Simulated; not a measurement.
in.yaml

```yaml
crystal:
  periodic: [false, false, false]
  atoms:
    - {symbol: C, position_ang: [0.000000, 0.118654, 2.207692]}
    - {symbol: Ga, position_ang: [0.000000, -0.043792, -0.442334]}
    - {symbol: H, position_ang: [0.000000, 1.069303, 2.740497]}
    - {symbol: H, position_ang: [0.000000, -0.749473, 2.861565]}
    - {symbol: H, position_ang: [0.000000, 1.295557, -1.311202]}
basis:
  gaussian: {orbitals: cc-pVDZ}
magnetization: {spin_polarized: true, initial_magnetization: 2}
correlation: {method: bccd_t, electrons: outside_noble_gas, diis_vectors: 2}
scf: {lower_state_search: light}
```

```sh
$ dft run in.yaml --threads 1 --pin off --events-out ev --progress --plain --max-ram 2393MiB
```

Log:

```
584 factors; integrals over basis functions are off by at most 1.4e-3 eV
mean field evaluation 1: about -53405.5039 eV, gradient 1.4e1 eV
mean field evaluation 2: about -53405.5275 eV, gradient 1.4e1 eV
mean field evaluation 4: about -53407.5441 eV, gradient 2.6e0 eV
mean field evaluation 8: about -53407.8474 eV, gradient 4.6e-1 eV
mean field evaluation 16: about -53407.8660 eV, gradient 2.7e-6 eV
mean field evaluation 32: about -53407.8118 eV, gradient 1.9e0 eV
mean field evaluation 64: about -53405.1790 eV, gradient 4.0e-1 eV
mean field evaluation 96: about -53404.8894 eV, gradient 1.0e0 eV
mean field evaluation 128: about -53405.2168 eV, gradient 2.1e0 eV
mean field evaluation 160: about -53405.1553 eV, gradient 8.8e-4 eV
...
cycle  11  -5.25798204 eV  change   -4.5e-5 eV  update   1.2e-4
cycle  12  -5.25799951 eV  change   -1.7e-5 eV  update   7.7e-5
cycle  13  -5.25801863 eV  change   -1.9e-5 eV  update   5.7e-5
cycle  14  -5.25803346 eV  change   -1.5e-5 eV  update   4.2e-5
cycle  15  -5.25804432 eV  change   -1.1e-5 eV  update   2.8e-5
cycle  16  -5.25804598 eV  change   -1.7e-6 eV  update   1.6e-5
cycle  17  -5.25804867 eV  change   -2.7e-6 eV  update   9.8e-6
cycle  18  -5.25804867 eV  change   -3.4e-9 eV  update   6.5e-6
cycle  19  -5.25804837 eV  change    3.1e-7 eV  update   5.2e-6
cycle  20  -5.25804741 eV  change    9.6e-7 eV  update   4.0e-6
perturbative correction -0.16405518 eV, -0.0060289166 hartree
Total energy: -53413.28806466 eV, -1962.9021315491 hartree
```

Ran on 1 thread of Intel Xeon Platinum 8488C, shared host: 8.5 s wall, 0.17 GiB peak host memory.
